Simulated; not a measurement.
Ideal-gas functions of C2H2ClF, SMILES `C=C(F)Cl` at 500 K and 1 bar, from a frequency run at PBE0-D4/def2-TZVP.

Molar mass 80.49 g/mol, point group Cs (symmetry number 1), electronic degeneracy 1, moments of inertia 46.909, 99.074, 145.983 u Å². Harmonic wavenumbers (cm⁻¹, unscaled): 375, 439, 549, 713, 727, 863, 967, 1215, 1400, 1735, 3201, 3308.

Use S(trans) = R[1.5 ln M + 2.5 ln T − 1.1517]; rotational temperatures θ = 24.2544 K / I; S(rot) = R[ln(√π/σ · √(T³/θAθBθC)) + 1.5]; for each mode x = 1.438777 ν̃/T, S = R[x/(eˣ − 1) − ln(1 − e⁻ˣ)] and H = RT x/(eˣ − 1); 1 cm⁻¹ = 0.0119627 kJ/mol; R = 8.31446 J/(mol·K).

Question: By hand: the entropy, in J/(mol·K).

Answer: Translation 174.3. Rotation: θ = 0.5171, 0.2448, 0.1661 K, giving 110.8. Vibration, mode by mode: 8.07, 6.90, 5.33, 3.66, 3.54, 2.60, 2.06, 1.16, 0.76, 0.34, 0.01, 0.01, in all 34.4. Electronic 0.0. Sum 319.5 J/(mol·K).

Question: By hand: H − E and G − E in kJ/mol, counted from the electronic energy.

Answer: Zero-point energy ½ × 15492 × 0.0119627 = 92.7; thermal vibration 11.2; translation, rotation and pV give 4 RT = 16.6. H − E = 120.5 kJ/mol, and G − E = 120.5 − 500 × 319.5/1000 = -39.2 kJ/mol.

Vibration gives 11 % of the entropy.

Wall-clock times of runs on this molecule (6 atoms): PBE0-D4/def2-TZVP relaxation, 24 s; PBE0-D4/def2-TZVP vibrational analysis, 73 s. They ran on 2 threads (processor not recorded). The program was a development build.
